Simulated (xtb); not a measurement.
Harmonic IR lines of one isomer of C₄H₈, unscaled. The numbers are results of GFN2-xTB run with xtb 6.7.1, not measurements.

wavenumber (cm⁻¹): 852 (vw), 937 (w), 1089 (w), 1123 (w), 1388 (w), 1419 (vw), 1494 (w), 3012 (s), 3020 (m), 3034 (w), 3044 (s), 3088 (s), 3108 (vs)

Question: Say which structure gives these lines.
(A) `C/C=C\C`
(B) `CC1CC1`
(C) `C1CCC1`
(D) `C=C(C)C`

Answer: B, `CC1CC1`
